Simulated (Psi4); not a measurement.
C₂H₅O₂, charge +1, singlet, at a GFN2-xTB geometry. Base run: HF/def2-SVP in Psi4.

The Psi4 input:
```
memory 2 GB

molecule mol {
1 1
  C    -0.050757    0.033126   -0.001070
  O     0.113774    1.304783   -0.057778
  O    -1.238776   -0.410557    0.027083
  H    -1.956955    0.256372    0.003296
  C     1.049036   -0.933844    0.032986
  H     2.030834   -0.468211    0.005402
  H     0.962746   -1.558152    0.926820
  H     0.949954   -1.633579   -0.801699
  H     1.023760    1.654069   -0.079754
}

set basis def2-svp
set reference rhf

energy('scf')
print_variables()
```

Each row names what was changed in the base input. Rows with multiplicity above 1 also use an unrestricted reference (UHF), unless they name another.

| change | ΔE vs base (eV) | <S^2> | SCF cycles | outcome |
|---|---|---|---|---|
| base | 0.00 | 0.000 | 9 | converged |
| charge = 1; multiplicity = 3 | (withheld) | (withheld) | 15 | converged |
| charge = 3; multiplicity = 1 | (withheld) | 0.000 | 14 | converged |
| reference = unrestricted | 0.00 | 0.000 | 9 | converged |
| charge = 1; multiplicity = 5 | 17.76 | 6.044 | 23 | converged |
| charge = 0; multiplicity = 2 | -4.31 | 0.763 | 10 | converged |
| charge = 2; multiplicity = 2 | 19.85 | 0.764 | 15 | converged |
| charge = 2; multiplicity = 4 | - | - | - | not converged |
| charge = 2; multiplicity = 4; reference = restricted open-shell | - | - | - | not converged |

**Question.** Some entries are withheld; supply them.

**Answer.** 
- charge = 1; multiplicity = 3, ΔE vs base (eV): 7.64
- charge = 1; multiplicity = 3, <S^2>: 2.020
- charge = 3; multiplicity = 1, ΔE vs base (eV): 50.07

Open shells are given as the SCF converged; they aren't shown to be the lowest states, and a large step between rows can be another state.

All states are at the same geometry, so the differences are vertical. Another spin state of an ion may lie lower. Anions depend strongly on diffuse functions, and one that lies above the neutral species isn't bound at this level. A row whose <S^2> is well above S(S+1) is a mixture of spin states.
